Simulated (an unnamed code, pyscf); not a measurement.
`[CH2]=[C][OH]` [doublet] → `[C]#[CH]` [doublet] + `[OH2]`, an elimination on the doublet surface: C–O, C–H broken, H–O formed. Optimised with ωB97X-D3(BJ)/def2-SVP in PySCF. Wave-function energies: unnamed code, frozen core, RHF or UHF references. In kcal/mol, from the reactant's lowest minimum found.

```csv
level,barrier,reaction energy
B3LYP-D3(BJ)/def2-TZVP,79.00,+62.30
M06-2X/def2-TZVP,79.52,+57.85
CCSD(T)/cc-pV(D+d)Z,76.92,+56.60
CCSDT(Q)/cc-pV(D+d)Z,76.37,+56.13
CCSD(T)/cc-pV(T+d)Z,76.65,+54.42
CCSD(T)/cc-pV(Q+d)Z,76.94,+53.74
```

In cc-pV(D+d)Z, going from CCSD(T) to CCSDT(Q) shifts the barrier by -0.55 and the reaction energy by -0.46 kcal/mol. With HF in the quadruple-zeta basis and the correlation energy extrapolated as X⁻³ from X = 3, 4, CCSD(T) gives 76.95 and +53.74; adding the double-zeta shift gives ΔE‡ = 76.41 and ΔE = +53.28 kcal/mol, without core correlation, relativity or geometry relaxation at these levels. On the product side the descent ends in a complex, 6.38 kcal/mol under the separated species and 23.51 kcal/mol under the saddle at ωB97X-D3(BJ)/def2-TZVP. At ωB97X-D3(BJ)/def2-TZVP the barrier from the zero used here is 80.95 kcal/mol. The same reactants have a lower exit, to H₂C=C=O + H• (no saddle counted: cutting one bond, which may have a small barrier of its own, costs +15.85 kcal/mol at ωB97M-D3(BJ)/def2-TZVP, against +78.11 kcal/mol here). H₂C=C•–OH lies 31.67 kcal/mol over its isomer H₃C–C•=O (electronic energy, ωB97M-D3(BJ)/def2-TZVP). One saddle was located; it need not be the lowest between these sides. An open-shell T1 diagnostic exceeds 0.045. A UHF reference is spin-contaminated (<S²> up to 1.15). C₂H has a Π state close over its Σ ground state, and the state reached was not checked.
